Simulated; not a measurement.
Input (PBE0/def2-TZVPD):

Input:
```yaml
crystal:
  periodic: [false, false, false]
  atoms:
    - {symbol: Si, position_ang: [-0.00208985, 0.00098185, 0.08026338]}
    - {symbol: H, position_ang: [0.00076796, 1.40657062, -0.39205880]}
    - {symbol: H, position_ang: [1.23601882, -0.70198617, -0.33410250]}
    - {symbol: H, position_ang: [-1.20752894, -0.71833034, -0.39752608]}
basis:
  gaussian:
    orbitals: def2-TZVPD
hamiltonian:
  xc: {name: PBE0}
total_charge: -1
magnetization: {spin_polarized: true, initial_magnetization: 2}
```

Output:

```
Functional definition: PBE0
integrals: 0.01 GiB planned
449 factors; their error is unknown
mean field: 0.17 GiB planned
mean field evaluation 1: about -7919.5217 eV, gradient 7.9e0 eV
mean field evaluation 2: about -7919.8649 eV, gradient 5.7e0 eV
mean field evaluation 4: about -7920.0457 eV, gradient 1.8e-1 eV
mean field evaluation 8: about -7920.0500 eV, gradient 3.0e-2 eV
mean field evaluation 16: about -7920.0501 eV, gradient 1.5e-4 eV
mean field evaluation 32: about -7919.9365 eV, gradient 1.1e0 eV
mean field -7920.05007115 eV, -291.0564717122 hartree, gradient 3.6e-5 eV, S^2 2.003233; 6 other end points of the search recorded, 0 dependent functions left out
reference -7920.05009734 eV, -291.0564726746 hartree; 10, 8 occupied and 60, 62 virtual orbitals, 449 factors
Total energy: -7920.05009734 eV, -291.0564726746 hartree
```
